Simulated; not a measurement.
A made-up structure of C2H2OS, closed shell:

```json
{"atom": "O1", "x (Å)": "1.9783", "y (Å)": "0.2800", "z (Å)": "0.3376"}
{"atom": "C2", "x (Å)": "0.7219", "y (Å)": "-0.0053", "z (Å)": "0.1675"}
{"atom": "C3", "x (Å)": "-0.4568", "y (Å)": "-0.2448", "z (Å)": "0.1067"}
{"atom": "S4", "x (Å)": "-2.0478", "y (Å)": "-0.7640", "z (Å)": "0.0138"}
{"atom": "H5", "x (Å)": "-2.6954", "y (Å)": "-1.7012", "z (Å)": "0.7567"}
{"atom": "H6", "x (Å)": "-2.6340", "y (Å)": "0.4422", "z (Å)": "-0.1146"}
```

It is relaxed with PBE-D4/def2-SVP and then PBE0-D4/def2-TZVP. Atoms count as bonded within 1.22 times the sum of their covalent radii (H–H: 0.88 Å). The end point is not checked to be a true minimum.

Task: Does its bonding change? (Judge from chemistry; the calculation decides.)

Result: By the calculation: No: no bond forms or breaks.

Where it ends: The first stage lowers the energy by 1.77 eV in 18 steps. It ends as C₂H₂OS ([O][C][C][SH2]):
O1  (1.551, 0.275, 0.711)
C2  (0.567, -0.073, 0.189)
C3  (-0.423, -0.480, -0.516)
S4  (-2.018, -0.707, -0.290)
H5  (-2.235, -1.412, 0.873)
H6  (-2.576, 0.404, 0.300)
(Å)

Labels in which every atom is bracketed show which atoms are joined, not bond orders.

For scale, one of the runs: PBE0-D4/def2-TZVP relaxation, 142 basis functions, launched by `dft run in.yaml --threads 2 --pin off --events-out ev --progress --plain --max-ram 4352MiB`. Hardware: 2 CPU threads of an Arm Neoverse V1, shared host. Wall time about 23 s.
